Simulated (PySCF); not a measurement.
Atoms are numbered as in `[H]/[N:2]=[CH:3]/[C@:4]12[CH2:5][C@H:6]1[CH2:7]2`. Each H is labelled by its parent atom. Ha(C7) is cis to C5 on the ring; Ha(C5) is cis to C7 on the ring; Hb(C7) is trans to C5 on the ring; Hb(C5) is trans to C7 on the ring.

GIAO PBE0/pcSseg-1 shifts (PySCF, gas phase, non-relativistic, equivalent atoms averaged), each against references optimised in the same way as the molecule (TMS, NH3).

On the GFN2-xTB geometry: H(N2) 10.69, H(C3) 8.80, H(C6) 2.19, Hb(C5)/Hb(C7) 2.02, Ha(C5)/Ha(C7) 0.83, N2 351.8, C3 172.5, C5/C7 35.0, C6 21.2, C4 17.0 ppm.

Task: What changes on the PBE0-D3(BJ)/def2-SVP geometry?

Result: 
```
        atoms  δ (ppm)  change
        H(N2)     9.66   -1.03
        H(C3)     8.31   -0.49
        H(C6)     1.61   -0.58
Hb(C5)/Hb(C7)     2.03   +0.01
Ha(C5)/Ha(C7)     1.02   +0.19
           N2    346.2    -5.6
           C3    176.1    +3.6
        C5/C7     34.5    -0.5
           C6     16.0    -5.2
           C4     16.7    -0.3
```

Bonds between heavy atoms that differ most (equivalent bonds averaged): C3–C4 1.434 → 1.457 Å, C6–C4 1.514 → 1.499 Å, C4–C5 1.503 → 1.494 Å, N2–C3 1.264 → 1.272 Å. Mean change of bonds to hydrogen: N–H +0.006 Å, C–H +0.014 Å.

Cost: of two timed runs behind this (PBE0/pcSseg-1 NMR shielding; inputs of 13 atoms), the shorter took 12 s of wall time and the longer 13 s, on one thread (processor not recorded).
